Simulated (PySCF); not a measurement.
Identify the unknown among the candidates.

All candidates are C4H7FO.

| technique | computed result |
| --- | --- |
| 13C NMR | chemical shifts (computed TMS as zero) by class: 146.4 (1 C), 143.1 (1 C), 66.2 (1 C), 17.4 (1 C) ppm [GIAO PBE0/pcSseg-1] |
| Couplings | largest of the computed one-bond spin–spin couplings (means over like bonds): 19F–13C -298.3, 13C–1H +202.1, 13C–1H +187.2, 13C–1H +146.4 (×2), 13C–1H +134.0 (×3), 13C–13C +110.8, 13C–13C +39.7, 17O–13C +26.4 Hz [B3LYP/pcJ-1, spin–dipole term left out for some pairs] |
| Rotational structure | rotational constants A, B, C: 15.655, 1.458, 1.356 GHz [GFN2-xTB] |
| 1H NMR | chemical shifts (computed TMS as zero) by class: 7.27 (1 H), 6.80 (1 H), 3.50 (2 H), 1.41 (3 H) ppm [GIAO PBE0/pcSseg-1] |
| Dipole | 2.40 D [PBE0/pcSseg-1] |
| NMR, other nuclei | isotropic shieldings of nuclei other than C and H, by class: 234 (1 O), 370 (1 F) ppm [GIAO PBE0/pcSseg-1] |

The electronic properties come from PySCF, for the isolated species, density fitting. Levels stand in brackets. Geometry: GFN2-xTB, one conformer, isolated molecule. NMR values are class means; diastereotopic atoms form classes of their own.

Task: Which candidate is it?
A. `CC[C@@H](F)C=O`
B. `COC/C=C\F`
C. `CC(C)(F)C=O`
D. `CCCC(=O)F`
E. `CCO/C=C/F`

Result: E. It is `CCO/C=C/F`. Numbering: `[CH3:1][CH2:2][O:3]/[CH:4]=[CH:5]/[F:6]`. Its formula, C4H7FO, gives 1 degree of unsaturation: 0 rings and 1 π bond in the structure found. 4 carbons fall into 4 classes; from least to most shielded: vinylic carbon bearing oxygen [C4] (146.4 ppm), vinylic C–F carbon [C5] (143.1 ppm), sp3 carbon bound to oxygen [C2] (66.2 ppm), methyl carbon [C1] (17.4 ppm). Hydrogen classes from least to most shielded: 1 H on a vinylic carbon bearing oxygen, C4 (7.27 ppm), 1 H on a vinylic C–F carbon, C5 (6.80 ppm), 2 H on an sp3 carbon bound to oxygen, C2 (3.50 ppm), 3 H on a methyl carbon, C1 (1.41 ppm). The other shieldings belong to: 234 ppm, ether oxygen [O3]; 370 ppm, vinyl fluorine [F6]. The couplings run between: -298.3 Hz, vinyl fluorine [F6] and vinylic C–F carbon [C5]; +202.1 Hz, vinylic C–F carbon [C5] and its hydrogen; +187.2 Hz, vinylic carbon bearing oxygen [C4] and its hydrogen; +146.4 Hz, sp3 carbon bound to oxygen [C2] and its hydrogen (with 1 like pair); +134.0 Hz, methyl carbon [C1] and its hydrogen (with 2 like pairs); +110.8 Hz, vinylic carbon bearing oxygen [C4] and vinylic C–F carbon [C5]; +39.7 Hz, methyl carbon [C1] and sp3 carbon bound to oxygen [C2]; +26.4 Hz, ether oxygen [O3] and vinylic carbon bearing oxygen [C4]. The optimised geometry has point group Cs and is an asymmetric top.

The others, at the same levels:
- `CCCC(=O)F` fails: its computed 13C shifts are 173.0 (1 C), 36.0 (1 C), 20.8 (1 C), 15.1 (1 C) ppm, 1H shifts are 2.54 (2 H), 1.64 (2 H), 1.10 (3 H) ppm and rotational constant A is 6.965 GHz (against 15.655 GHz).
- `CC(C)(F)C=O` fails: it has 3 carbon classes against 4; its computed 13C shifts are 215.5 (1 C), 100.3 (1 C), 25.8 (2 C) ppm, 1H shifts are 10.47 (1 H), 1.42 (6 H) ppm and rotational constant A is 4.697 GHz (against 15.655 GHz).
- `CC[C@@H](F)C=O` fails: its computed 13C shifts are 212.9 (1 C), 101.4 (1 C), 30.4 (1 C), 13.3 (1 C) ppm, 1H shifts are 10.41 (1 H), 4.57 (1 H), 1.79 (1 H), 1.68 (1 H), 1.25 (3 H) ppm and rotational constant A is 5.643 GHz (against 15.655 GHz).
- `COC/C=C\F` fails: its computed 13C shifts are 160.2 (1 C), 118.7 (1 C), 68.0 (1 C), 59.0 (1 C) ppm, 1H shifts are 6.93 (1 H), 5.12 (1 H), 4.49 (2 H), 3.45 (3 H) ppm and rotational constant A is 7.766 GHz (against 15.655 GHz).

Each candidate is one conformer, not necessarily the lowest. The conformers computed, where there is a choice (atom-mapped SMILES and torsion angles):
- `[CH3:1][CH2:2][O:3]/[CH:4]=[CH:5]/[F:6]`: C1–C2–O3–C4 180°, C2–O3–C4–C5 0°
- `[CH3:1][CH2:2][CH2:3][C:4](=[O:5])[F:6]`: C1–C2–C3–C4 -71°, C2–C3–C4–O5 -7°
- `[CH3:1][C:2]([CH3:3])([F:4])[CH:5]=[O:6]`: C1–C2–C5–O6 68°
- `[CH3:1][CH2:2][C@@H:3]([F:4])[CH:5]=[O:6]`: C1–C2–C3–F4 66°, C2–C3–C5–O6 56°
- `[CH3:1][O:2][CH2:3]/[CH:4]=[CH:5]\[F:6]`: C1–O2–C3–C4 70°, O2–C3–C4–C5 -137°

One-bond C–F couplings are unscaled; at this level they come out some 30 % too large in size.

Time and hardware: 9 timed runs behind this (inputs of 13 atoms) took 9.8 to 41 s of wall time each (median 26 s), on one thread of various Arm Neoverse and Intel Xeon processors (where recorded). For example: PBE0/pcSseg-1 NMR shielding (5 runs), 9.8 to 27 s each; B3LYP/pcJ-1 indirect spin-spin coupling, 31 s. The times give a sense of scale, and aren't a controlled comparison. Some hosts were shared, so the times are rough.
